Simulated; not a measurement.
## Relaxing SrAg

All numbers below come from an electronic-structure code, DFT PBE, scalar-relativistic, plane waves, PAW. Cutoff 420 eV, Γ-centred k mesh, Gaussian smearing, no spin polarisation in the final step.

The start puts SrAg on the nickel arsenide structure type (P6_3/mmc, No. 194), with Sr in place of Ni, Ag in place of As, at a guessed volume.

```xyz
4
Lattice="4.6154 0.0000 0.0000 -2.3077 3.9971 0.0000 0.0000 0.0000 6.5935" Properties=species:S:1:pos:R:3 pbc="T T T"
Sr    0.0000    0.0000    0.0000
Sr    0.0000    0.0000    3.2967
Ag    0.0000    2.6647    1.6484
Ag    2.3077    1.3324    4.9451
```

Cell and atoms relax at zero pressure; the relaxation can't lower the symmetry of the start. After a coarse first stage the cell is made exact in the group found at 0.06 Å.

Formation energies are uncorrected and refer to the elements' standard structures at the same level.

**Question.** Which crystal results?

**Answer.** It keeps P6_3/mmc (No. 194), but not the shape of the type it started on. Conventional cell: a = 4.378 Å, c = 8.483 Å. Around Sr lie 6 Ag at 3.30 Å; around Ag lie 6 Sr at 3.30 Å.

```
Sr Ag
1.0
     4.37787    0.00000    0.00000
    -2.18894    3.79135    0.00000
     0.00000    0.00000    8.48252
Sr Ag
2 2
Direct
  0.00000 0.00000 0.00000
  0.00000 0.00000 0.50000
  0.33333 0.66667 0.25000
  0.66667 0.33333 0.75000
```

**Question.** What are its volume, energy, density and gap?

**Answer.** The volume per atom is 35.20 Å³ and the density is 4.61 g/cm³. The energy over the elements is -0.14 eV/atom. The gap on the 12×12×6 mesh is 0 eV (a metal).

The final run used a 12×12×6 mesh on its 4-atom cell and 0.10 eV smearing. The k mesh leaves about 4 meV/atom of noise in metals. Symmetry constrained the relaxation, so the result can be a saddle point.

Cost: 3 runs of about 0.62 core-minutes in all, on AMD EPYC 9R45 (Zen 5) (shared hosts).